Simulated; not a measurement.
Mulliken charges of `C=COC=O` from ωB97M-V/def2-TZVPP (PBE0-D4/def2-TZVP geometry).

| atom | x (Å) | y (Å) | z (Å) | charge (e) |
| --- | --- | --- | --- | --- |
| C1 | 0.495 | -0.606 | -1.163 | -0.209 |
| C2 | 0.590 | -0.734 | 0.150 | 0.041 |
| O3 | -0.007 | 0.005 | 1.147 | -0.235 |
| C4 | -0.829 | 1.040 | 0.912 | 0.246 |
| O5 | -1.165 | 1.473 | -0.146 | -0.293 |
| H6 | -0.102 | 0.145 | -1.653 | 0.129 |
| H7 | 1.059 | -1.307 | -1.766 | 0.099 |
| H8 | 1.199 | -1.499 | 0.616 | 0.114 |
| H9 | -1.153 | 1.437 | 1.885 | 0.109 |

**Question.** By hand: the dipole of these point charges (1 e Å = 4.8032 D).

**Answer.** Σ q r = (0.162, -0.205, 0.134) e Å, of length 0.294 e Å = 1.41 D.

**Question.** How does the dipole of the full density compare? (Estimate.)

**Answer.** The calculation gave: (0.169, -0.214, 0.227) e Å, 1.70 D; the point charges give 0.83 times that, at 13° from its direction.

Point charges leave out the atoms' own dipoles, such as those of lone pairs, and Mulliken's split depends on the basis, so the two needn't agree.

Wall-clock times of runs on this molecule (9 atoms): PBE0-D4/def2-TZVPP single point, 3 s; B97M-V/def2-TZVPP single point, 11 s; PBE0-D4/def2-TZVP relaxation, 28 s; PBE0-D4/def2-TZVP vibrational analysis, 2.3 min. They ran on 2 threads of Arm Neoverse V1. The hosts were shared, and the program was a development build.
